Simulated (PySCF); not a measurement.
# triplet C2H3FO at 6 levels

Wanted: a comparison of 6 runs (UB3LYP/aug-cc-pVDZ, UBLYP/aug-cc-pVDZ, UCAM-B3LYP/aug-cc-pVDZ, UM06-2X/aug-cc-pVDZ, UPBE/aug-cc-pVDZ, UPBE0/aug-cc-pVDZ) of triplet C2H3FO. Input form: a Python script.

The results are computed with PySCF 2.14.0.

## 1. The molecule

C2H3FO has 7 atoms, charge 0, and is taken as a triplet. SMILES of the parent species: `CC(=O)F`. Geometry: relaxed at PBE0-D4/def2-TZVP. That shape belongs to the parent species and isn't relaxed for this state.

Bond lengths: C1–C2 1.488 Å, C2–O3 1.179 Å, C2–F4 1.351 Å, C1–H5 1.087 Å, C1–H6 1.092 Å, C1–H7 1.092 Å. Angles: C1–C2–O3 129.2°, C1–C2–F4 110.5°, O3–C2–F4 120.2°, C2–C1–H5 109.9°, C2–C1–H6 109.4°, C2–C1–H7 109.4°, H5–C1–H6 110.4°, H5–C1–H7 110.4°, H6–C1–H7 107.3°.

## 2. A single-point energy at UB3LYP/aug-cc-pVDZ (run 1)

run.py

```python
from pyscf import gto, dft

system = gto.M(
    atom='''
C      0.917103     0.028440     0.838358
C     -1.313152    -0.064912    -0.870370
O     -3.468422    -0.313109    -0.362393
F     -0.587119     0.184494    -3.305887
H      0.312410    -0.173666     2.790483
H      2.231105    -1.479920     0.334160
H      1.908075     1.818691     0.575629
''',
    unit='bohr',
    max_memory=1860,
    spin=2,
    verbose=3,
    basis='aug-cc-pvdz',
)

myscf = dft.UKS(system, xc='b3lyp')
myscf.grids.level = 5
myscf.conv_tol = 1e-10
myscf.kernel()
if not myscf.converged:
    myscf = myscf.newton().run(myscf.mo_coeff, myscf.mo_occ)

e_final = myscf.e_tot
print('E(%s) = %.9f' % ('B3LYP', e_final))
```

Run with:

```sh
$ OMP_NUM_THREADS=1 python run.py
```

Output:

```text
WARN: HOMO -0.0677812252794441 >= LUMO -0.391562517042399

WARN: HOMO -0.0993988470463707 >= LUMO -0.172371562983454

WARN: HOMO -0.114203696831346 >= LUMO -0.24450052798068

WARN: HOMO -0.120352300959198 >= LUMO -0.238413853807526

WARN: HOMO -0.121833348001412 >= LUMO -0.237791036639572

WARN: HOMO -0.120561604480742 >= LUMO -0.234565927257309

WARN: HOMO -0.120956554312042 >= LUMO -0.23476726322008

WARN: HOMO -0.12137253680813 >= LUMO -0.235050377194386

WARN: HOMO -0.121128261209212 >= LUMO -0.234869445421823

WARN: HOMO -0.121185814566343 >= LUMO -0.234932588308306

WARN: HOMO -0.121177189789175 >= LUMO -0.234921584661436

WARN: HOMO -0.121179667281677 >= LUMO -0.234925544807915

WARN: HOMO -0.121178713372363 >= LUMO -0.234923227267531

WARN: HOMO -0.121178931861919 >= LUMO -0.234924119694628

converged SCF energy = -252.930157192885  <S^2> = 2.0061187  2S+1 = 3.0040764
E(B3LYP) = -252.930157193
```

It took 54 s on 1 thread of Arm Neoverse V1, shared host; peak memory 0.67 GiB.

## 3. A single-point energy at UBLYP/aug-cc-pVDZ (run 2)

input.xyz

```xyz
7

C      0.485310     0.015050     0.443640
C     -0.694890    -0.034350    -0.460580
O     -1.835410    -0.165690    -0.191770
F     -0.310690     0.097630    -1.749400
H      0.165320    -0.091900     1.476660
H      1.180650    -0.783140     0.176830
H      1.009710     0.962410     0.304610
```

run.py

```python
from pyscf import gto, dft

system = gto.Mole()
system.atom = 'input.xyz'
system.verbose = 3
system.max_memory = 1860
system.basis = 'aug-cc-pvdz'
system.spin = 2
system.build()

mf = dft.UKS(system)
mf.xc = 'blyp'
mf.grids.level = 5
mf.conv_tol = 1e-10
mf.kernel()
if not mf.converged:
    mf = mf.newton().run(mf.mo_coeff, mf.mo_occ)

energy = mf.e_tot
print('Final energy', energy)
```

Run with:

```sh
$ OMP_NUM_THREADS=1 python run.py
```

Output:

```text
WARN: HOMO -0.0811849598174694 >= LUMO -0.36927153391579

WARN: HOMO -0.0346607675371278 >= LUMO -0.178153627596201

WARN: HOMO -0.0692422379705455 >= LUMO -0.279549081946382

WARN: HOMO -0.0727686992175842 >= LUMO -0.272795727280418

WARN: HOMO -0.0750287637425302 >= LUMO -0.275238448785569

WARN: HOMO -0.0731246281164131 >= LUMO -0.272466089579782

WARN: HOMO -0.0727340706228965 >= LUMO -0.272297878394522

WARN: HOMO -0.0732605586302251 >= LUMO -0.272668094787027

WARN: HOMO -0.0731356514289123 >= LUMO -0.272563411474409

WARN: HOMO -0.0731398960254506 >= LUMO -0.272568245418294

WARN: HOMO -0.0731374130323132 >= LUMO -0.272564865847886

WARN: HOMO -0.0731382543741113 >= LUMO -0.272566950860153

WARN: HOMO -0.0731384417863286 >= LUMO -0.27256605005768

converged SCF energy = -252.873848359851  <S^2> = 2.00382  2S+1 = 3.0025456
Final energy -252.87384835985068
```

Wall time 46 s (1 thread of Arm Neoverse V1, shared host); peak memory 0.67 GiB.

Runs 3 to 5 aren't shown in full; the table further down has their settings and results.

## 4. The energy at UPBE0/aug-cc-pVDZ (run 6)

calc.py

```python
from pyscf import gto, dft

system = gto.M(
    atom='''
C      0.485310     0.015050     0.443640
C     -0.694890    -0.034350    -0.460580
O     -1.835410    -0.165690    -0.191770
F     -0.310690     0.097630    -1.749400
H      0.165320    -0.091900     1.476660
H      1.180650    -0.783140     0.176830
H      1.009710     0.962410     0.304610
''',
    max_memory=1860,
    basis='aug-cc-pvdz',
    verbose=4,
    spin=2,
)

calc0 = dft.UKS(system, xc='pbe0')
calc0.grids.level = 5
calc0.conv_tol = 1e-10
calc0.kernel()
if not calc0.converged:
    calc0 = calc0.newton().run(calc0.mo_coeff, calc0.mo_occ)

e_tot = calc0.e_tot
print('E(%s) = %.9f' % ('PBE0', e_tot))
```

Run with:

```sh
$ OMP_NUM_THREADS=1 python calc.py
```

Output:

```text
PySCF version 2.14.0

[... 55 lines left out ...]
[... the frontier-level lines of each cycle are left out ...]
[... 5 lines left out ...]
[... 5 lines left out ...]
[... 5 lines left out ...]
[... 5 lines left out ...]
[... 5 lines left out ...]
[... 5 lines left out ...]
[... 5 lines left out ...]
[... 5 lines left out ...]
[... 5 lines left out ...]
[... 5 lines left out ...]

cycle= 11 E= -252.664418980998  delta_E= -2.06e-08  |g|= 3.48e-05  |ddm|= 0.000334


cycle= 12 E= -252.664418982649  delta_E= -1.65e-09  |g|= 1.82e-05  |ddm|= 0.000116


cycle= 13 E= -252.664418982813  delta_E= -1.63e-10  |g|= 7.14e-06  |ddm|= 2.35e-05


cycle= 14 E= -252.664418982841  delta_E= -2.82e-11  |g|= 2.6e-06  |ddm|= 1.14e-05


Extra cycle  E= -252.664418982841  delta_E=    0  |g|= 3.45e-06  |ddm|= 5.08e-06
converged SCF energy = -252.664418982841  <S^2> = 2.0068746  2S+1 = 3.0045796
E(PBE0) = -252.664418983
```

Wall time 56 s (1 thread of Arm Neoverse V1, shared host); peak memory 0.67 GiB.

## 5. All runs side by side

```
run                   level  energy (Eh)  dipole moment (D)  HOMO energy (eV)   ⟨S²⟩  wall time
  1      UB3LYP/aug-cc-pVDZ  -252.930157               1.70             -3.30  2.006       54 s
  2       UBLYP/aug-cc-pVDZ  -252.873848               1.68             -1.99  2.004       46 s
  3  UCAM-B3LYP/aug-cc-pVDZ  -252.837783               1.73             -4.98  2.007       83 s
  4     UM06-2X/aug-cc-pVDZ  -252.825207               1.68             -4.72  2.007    2.4 min
  5        UPBE/aug-cc-pVDZ  -252.656039               1.67             -2.05  2.004       46 s
  6       UPBE0/aug-cc-pVDZ  -252.664419               1.66             -3.52  2.007       56 s
```

## 6. Outcome

| quantity | value |
| --- | --- |
| run 6: total energy | -252.66442 Eh |
| run 6: dipole moment | 1.66 D |
| run 6: HOMO energy (highest over α and β) | -3.52 eV |
| run 6: ⟨S²⟩ | 2.007 |

In words: The dipole moment (its size) runs from 1.66 D (UPBE0/aug-cc-pVDZ) to 1.73 D (UCAM-B3LYP/aug-cc-pVDZ). Totals of different functionals can't be ranked against each other. All runs together took 7.2 min, the longest 2.4 min.
